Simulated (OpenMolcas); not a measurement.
# AlF2 (SMILES [F][Al][F]): levels of theory compared

Aim: a comparison of 6 runs (UHF/STO-3G, UB3LYP/STO-3G, UM06-2X/STO-3G, UPBE/STO-3G, USVWN5/STO-3G, ROMP2/STO-3G) of AlF2. 

Program for the calculation: OpenMolcas 26.06.

3 further runs of the same task are left out: 1 for a known fault of the program, 2 set aside as unsound or not needed.

### 1 Starting point

AlF2: 3 atoms, total charge 0, spin state doublet. As SMILES, `[F][Al][F]`. The F1–Al2 distance was set to 3.293 Å, away from the relaxed value. At this shape a bond of the SMILES string is far longer than usual.

Bond lengths: Al2–F3 1.647 Å.

### 2 The energy at UHF/STO-3G (run 1)

calc.input

```
&GATEWAY
 BasLib=$CurrDir
 Coord
 3
 bohr
 F      1.27991150    -5.66502854     0.05215644
 Al     0.73453654     0.52043057     0.46336085
 F     -1.76216961     1.92941037    -0.74606387
 Basis=STO-3G
 Group=NoSym

&SEWARD

&SCF
 UHF
 Spin=2
 Thresholds=1e-10 1e-07 1e-07 1e-05
 PrOrbitals=1 1
```

The basis set STO-3G is read from a file made from the Basis Set Exchange's data (not shown).

Launch:

```
$ export MOLCAS_MEM=1860
$ pymolcas calc.input > calc.log
```

What it wrote:

```text
--- Start Module: gateway ---
[...]
--- Stop Module: gateway /rc=_RC_ALL_IS_WELL_ ---
--- Start Module: seward ---
[...]
      Basis functions           19
--- Stop Module: seward /rc=_RC_ALL_IS_WELL_ ---
--- Start Module: scf ---
[...]
       Convergence after  27 Iterations
[...]
::    Total SCF energy                               -435.0287824462
[...]
      Total spin, S                                     0.5000086448
[...]
      Total electronic charge=   31.000000
      Total            charge=   -0.000000
[...]
      Dipole Moment (debye):
      Origin of the operator (angstrom)=    0.0868   -0.4636   -0.0055
                   X=  1.0254E+00               Y= -5.9255E-01               Z=  4.9511E-01           Total=  1.2836E+00
      Quadrupole Moment (debye*angstrom):
[...]
--- Stop Module: scf /rc=_RC_ALL_IS_WELL_ ---
[...]
```

It took 1.8 s on 1 thread of Arm Neoverse V2, shared host; peak memory 0.37 GiB.

### 3 The energy at UB3LYP/STO-3G (run 2)

calc.input

```
&GATEWAY
  BasLib
  $CurrDir
  Coord
  3
  bohr
  F      1.27991150    -5.66502854     0.05215644
  Al     0.73453654     0.52043057     0.46336085
  F     -1.76216961     1.92941037    -0.74606387
  Basis
  STO-3G
  Group
  NoSym

&SEWARD
  GridInput
  Grid=UltraFine
  End of Grid

&SCF
  UHF
  Spin
  2
  KSDFT
  B3LYP
  Thresholds
  1e-10 1e-07 1e-07 1e-05
  PrOrbitals
  1 1
```

The basis set STO-3G is read from a file made from the Basis Set Exchange's data (not shown).

Launch:

```
$ export MOLCAS_MEM=1860
$ pymolcas calc.input > calc.log
```

What it wrote:

```text
--- Start Module: gateway ---
[...]
--- Stop Module: gateway /rc=_RC_ALL_IS_WELL_ ---
--- Start Module: seward ---
[...]
      Basis functions           19
--- Stop Module: seward /rc=_RC_ALL_IS_WELL_ ---
--- Start Module: scf ---
[...]
       Convergence after  25 Iterations
[...]
::    Total KS-DFT energy                            -436.1500798423
[...]
      Total spin, S                                     0.5001428744
[...]
      Total electronic charge=   31.000000
      Total            charge=   -0.000000
[...]
      Dipole Moment (debye):
      Origin of the operator (angstrom)=    0.0868   -0.4636   -0.0055
                   X=  4.6877E-01               Y=  3.3654E-01               Z=  2.9614E-01           Total=  6.4861E-01
      Quadrupole Moment (debye*angstrom):
[...]
--- Stop Module: scf /rc=_RC_ALL_IS_WELL_ ---
[...]
```

It took 6.6 s on 1 thread of Arm Neoverse V2, shared host; peak memory 0.37 GiB.

### 4 The energy at UM06-2X/STO-3G (run 3)

calc.input

```
&gateway
  baslib=$CurrDir
  coord
  3
  bohr
  F      1.27991150    -5.66502854     0.05215644
  Al     0.73453654     0.52043057     0.46336085
  F     -1.76216961     1.92941037    -0.74606387
  basis=STO-3G
  group=NoSym

&seward
  gridinput
  Grid=UltraFine
  End of Grid

&scf
  uhf
  spin=2
  ksdft=M062X
  thresholds=1e-10 1e-07 1e-07 1e-05
  prorbitals=1 1
```

The basis set STO-3G is read from a file made from the Basis Set Exchange's data (not shown).

Launch:

```
$ export MOLCAS_MEM=1860
$ pymolcas calc.input > calc.log
```

What it wrote:

```text
--- Start Module: gateway ---
[...]
--- Stop Module: gateway /rc=_RC_ALL_IS_WELL_ ---
--- Start Module: seward ---
[...]
      Basis functions           19
--- Stop Module: seward /rc=_RC_ALL_IS_WELL_ ---
--- Start Module: scf ---
[...]
       Convergence after  39 Iterations
[...]
::    Total KS-DFT energy                            -436.1779784925
[...]
      Total spin, S                                     0.5000075106
[...]
      Total electronic charge=   31.000000
      Total            charge=   -0.000000
[...]
      Dipole Moment (debye):
      Origin of the operator (angstrom)=    0.0868   -0.4636   -0.0055
                   X=  7.0428E-01               Y= -4.0857E-01               Z=  3.3988E-01           Total=  8.8230E-01
      Quadrupole Moment (debye*angstrom):
[...]
--- Stop Module: scf /rc=_RC_ALL_IS_WELL_ ---
[...]
```

Wall time 11 s (1 thread of Arm Neoverse V2, shared host); peak memory 0.37 GiB.

Runs 4 to 5 aren't shown in full; the table further down has their settings and results.

### 5 A single-point energy at ROMP2/STO-3G (run 6)

calc.inp

```
&GATEWAY
  BasLib=$CurrDir
  Coord
  3
  bohr
  F      1.27991150    -5.66502854     0.05215644
  Al     0.73453654     0.52043057     0.46336085
  F     -1.76216961     1.92941037    -0.74606387
  Basis=STO-3G
  Group=NoSym

&SEWARD

&SCF
  UHF
  Spin=2
  Thresholds=1e-10 1e-07 1e-07 1e-05
  PrOrbitals=1 1

&RASSCF
  FileOrb=$Project.UnaOrb
  Spin=2
  Nactel=1 0 0
  Inactive=15
  Ras2=1
  OutOrbitals=Canonical
  OrbListing=Nothing

&CASPT2
  IPEA=0.0
  Frozen=7
```

The basis set STO-3G is read from a file made from the Basis Set Exchange's data (not shown).

Launch:

```
$ export MOLCAS_MEM=1860
$ pymolcas calc.inp > calc.log
```

What it wrote:

```text
--- Start Module: gateway ---
[...]
--- Stop Module: gateway /rc=_RC_ALL_IS_WELL_ ---
[...]
      Basis functions           19
[...]
       Convergence after  27 Iterations
[...]
::    Total SCF energy                               -435.0287824462
[...]
      Total spin, S                                     0.5000086448
[...]
--- Start Module: rasscf ---
[...]
      Number of active orbitals                  1
[...]
      Spin quantum number                      0.5
[...]
      Active orbitals                            1
[...]
      Number of CSFs                             1
[...]
      Number of root(s) required                 1
[...]
      Convergence after  4 iterations
[...]
      printout of CI-coefficients larger than  0.05 for root  1
      energy=    -435.028780
      conf/sym  1     Coeff  Weight
             1  u   1.00000 1.00000
      Natural orbitals and occupation numbers for root  1
      sym 1:   1.000000
      ************************************************************************************************************************
      *                                                    Final results                                                     *
[...]
::    RASSCF root number  1 Total energy:   -435.02878048
[...]
      Total electronic charge=   31.000000
      Total            charge=   -0.000000
[...]
      Dipole Moment (debye):
      Origin of the operator (angstrom)=    0.0868   -0.4636   -0.0055
                   X=  1.0254E+00               Y= -5.9253E-01               Z=  4.9511E-01           Total=  1.2836E+00
      Quadrupole Moment (debye*angstrom):
[...]
--- Stop Module: rasscf /rc=_RC_ALL_IS_WELL_ ---
--- Start Module: caspt2 ---
[...]
 ###    WARNING: User changed nr of frozen orbitals.                         ###
 ###############################################################################
[...]
      E2 (Variational):          -0.0434620406
      Total energy:            -435.0722425219
[...]
      Reference weight:           0.97300
[...]
::    CASPT2 Root  1     Total energy:   -435.07224252
[...]
--- Stop Module: caspt2 /rc=_RC_ALL_IS_WELL_ ---
[...]
```

Wall time 2.4 s (1 thread of Arm Neoverse V2, shared host); peak memory 0.37 GiB.

### 6 Overview of the runs

| run | level | integration grid | frozen core orbitals | energy (Eh) | dipole moment (D) | HOMO energy (eV) | LUMO energy (eV) | wall time |
| --- | --- | --- | --- | --- | --- | --- | --- | --- |
| 1 | UHF/STO-3G | – | – | -435.028782 | 1.28 | -4.59 | 9.86 | 1.8 s |
| 2 | UB3LYP/STO-3G | UltraFine | – | -436.150080 | 0.65 | -1.82 | 0.52 | 6.6 s |
| 3 | UM06-2X/STO-3G | UltraFine | – | -436.177978 | 0.88 | -2.91 | 2.85 | 11 s |
| 4 | UPBE/STO-3G | UltraFine | – | -435.812619 | 1.37 | -0.76 | -0.25 | 9.3 s |
| 5 | USVWN5/STO-3G | UltraFine | – | -433.747250 | 15.30 | -0.51 | -0.49 | 6 s |
| 6 | ROMP2/STO-3G | – | 7 | -435.072243 | – | – | – | 2.4 s |

### 7 What came out

| quantity | value |
| --- | --- |
| run 6: total energy | -435.07224 Eh |

Over runs 1, 2, 3, 4, 5 the dipole moment (its size) runs from 0.65 D (UB3LYP/STO-3G) to 15.30 D (USVWN5/STO-3G). So wide a spread suggests that the runs ended on unlike SCF solutions, not only an effect of the method. Totals of different functionals can't be ranked against each other. In runs 1, 2, 3, 4, 5, 6 the basis is minimal, so the values are rough. All runs together took 37 s, the longest 11 s.
